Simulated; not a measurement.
# Worked energetics: Si(100)-2x1:H with two OH

Periodic model of Si(100)-2x1:H with two OH, 5 layers (cell 7.7 x 15.3 Å; k mesh 2x1x1). Calculation: PBE-D3(BJ) (plane waves to 420 eV, PAW). The slab states were run without spin polarisation. No spin-orbit coupling. Energies are electronic; tops by NEB or saddle search, between relaxed ends that need not be the lowest states, on an unconverged cell and mesh. The saddle order is not shown.

The reaction: H2O attacks the fragment of TMI (twice exchanged) and alkane forms, starting from the surface left by an earlier step (the surface fragment of TMI exchanges a second ligand with a neighbouring O-H group), after CH4 has left.

Total energies of the cell in eV (only differences have meaning):

```json
[
 {"state": "slab before H2O arrives", "energy (eV)": "-32819.457"},
 {"state": "free H2O in a box", "energy (eV)": "-599.232"},
 {"state": "start", "energy (eV)": "-33419.410"},
 {"state": "top of the barrier", "energy (eV)": "-33418.028"},
 {"state": "end", "energy (eV)": "-33419.156"}
]
```

Work out the barrier, the reaction energy, the back barrier, the adsorption energy, whether reaction or desorption wins, the rate at 523 K and the temperature at which it reaches one per second, for an assumed prefactor of 1e13 per second.

Barrier = -33418.028 - (-33419.410) = 1.38 eV. Reaction energy = -33419.156 - (-33419.410) = +0.25 eV. Back barrier = -33418.028 - (-33419.156) = 1.13 eV.
Adsorption energy = -33419.410 - (-32819.457) - (-599.232) = -0.72 eV. Against the free H2O and the slab the top lies at adsorption energy + barrier = +0.66 eV, above the separated reactants, so on energy alone an adsorbed molecule leaves more readily than it reacts.
With equal prefactors, reaction over desorption at 523 K = exp((0.72 - 1.38) / 0.0451) = about 10^-6.4; desorption usually has the larger prefactor, which lowers this ratio.
With an assumed prefactor of 1e13 per second, the rate at 523 K (kT = 0.0451 eV) is 1e13 x exp(-1.38 / 0.0451) = about 10^-0.3 per second, and it reaches one per second at T = 1.38 / (8.617e-5 x ln 1e13) = a little over 530 K. This rate is for a molecule that stays adsorbed; most leave first. A hydrogen atom moves in this step, so zero-point energy and tunnelling, left out here, usually make it faster, above all at low temperature.

Here TMI is trimethylindium.
